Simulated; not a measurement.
The input, for the program:

```yaml
crystal:
  periodic: [false, false, false]
  atoms:
    - {symbol: Ge, position_ang: [0.000000, -0.027147, 0.000000]}
    - {symbol: H, position_ang: [0.000000, 0.978220, -1.773719]}
    - {symbol: H, position_ang: [0.000000, 0.978220, 1.773719]}
basis:
  gaussian: {orbitals: def2-SVP, fitting: {mean_field: def2-universal-jkfit}}
total_charge: 1
magnetization: {spin_polarized: true, initial_magnetization: 1}
hamiltonian: {xc: {name: r2SCAN}}
correlation: {method: ccsdt, electrons: outside_noble_gas}
scf: {lower_state_search: light}
output: {forces: true}
```

```sh
$ dft run in.yaml --threads 1 --pin off --events-out ev --progress --plain --max-ram 2393MiB
```

Output:

```
302 factors; integrals over basis functions are off by at most 5.5e-1 eV
mean field evaluation 1: about -56530.7489 eV, gradient 4.9e0 eV
mean field evaluation 2: about -56530.7516 eV, gradient 4.9e0 eV
mean field evaluation 4: about -56531.0116 eV, gradient 1.5e0 eV
mean field evaluation 8: about -56531.0314 eV, gradient 8.6e-2 eV
mean field evaluation 16: about -56531.0316 eV, gradient 2.5e-6 eV
mean field -56531.03159237 eV, -2077.4770929101 hartree, gradient 2.5e-6 eV, S^2 0.782631; 2 other end points of the search recorded, 0 dependent functions left out
14 core orbitals not correlated: weight in the atoms' cores, before any rotation towards them, 1.000 or more for the frozen orbitals, at most 0.000 for the correlated occupied ones
reference -56486.03124975 eV, -2075.8233608213 hartree; 3, 2 occupied and 25, 26 virtual orbitals, 302 factors
second order -1.93726287 eV of doubles, -0.19884023 eV of singles
cycle   1  -2.52600584 eV  change   -3.9e-1 eV  update   7.2e-2
cycle   2  -2.86192627 eV  change   -3.4e-1 eV  update   4.1e-2
cycle   3  -2.89689809 eV  change   -3.5e-2 eV  update   1.8e-2
cycle   4  -2.92726925 eV  change   -3.0e-2 eV  update   1.1e-2
cycle   5  -2.93356507 eV  change   -6.3e-3 eV  update   3.9e-3
cycle   6  -2.93215560 eV  change    1.4e-3 eV  update   1.6e-3
cycle   7  -2.93270708 eV  change   -5.5e-4 eV  update   7.3e-4
cycle   8  -2.93290339 eV  change   -2.0e-4 eV  update   2.8e-4
cycle   9  -2.93276428 eV  change    1.4e-4 eV  update   1.4e-4
cycle  10  -2.93278642 eV  change   -2.2e-5 eV  update   6.9e-5
cycle  11  -2.93279886 eV  change   -1.2e-5 eV  update   3.5e-5
cycle  12  -2.93279889 eV  change   -2.5e-8 eV  update   1.3e-5
cycle  13  -2.93279178 eV  change    7.1e-6 eV  update   6.5e-6
cycle  14  -2.93278877 eV  change    3.0e-6 eV  update   3.0e-6
cycle  15  -2.93278888 eV  change   -1.1e-7 eV  update   1.4e-6
cycle  16  -2.93278918 eV  change   -3.0e-7 eV  update   7.2e-7
cycle  17  -2.93278877 eV  change    4.1e-7 eV  update   3.6e-7
cycle  18  -2.93278837 eV  change    4.0e-7 eV  update   1.8e-7
cycle  19  -2.93278819 eV  change    1.8e-7 eV  update   9.1e-8
the calculation of the forces begins
Total energy: -56488.96403794 eV, -2075.9311387994 hartree
Atom 0 at     0.000000    -0.027147     0.000000 Å, force     0.000000     2.099815     0.000000 eV/Å
Atom 1 at     0.000000     0.978220    -1.773719 Å, force    -0.000000    -1.049908     1.929730 eV/Å
Atom 2 at     0.000000     0.978220     1.773719 Å, force    -0.000000    -1.049908    -1.929730 eV/Å
Dipole moment:    -0.000000     0.060642    -0.000000 e Å
```

Forces (eV/Å):
```
Ge   0.000  2.100  0.000
H    0.000 -1.050  1.930
H    0.000 -1.050 -1.930
```

Ran on 1 thread of Intel Xeon, shared host: 24 s wall, 0.18 GiB peak host memory.
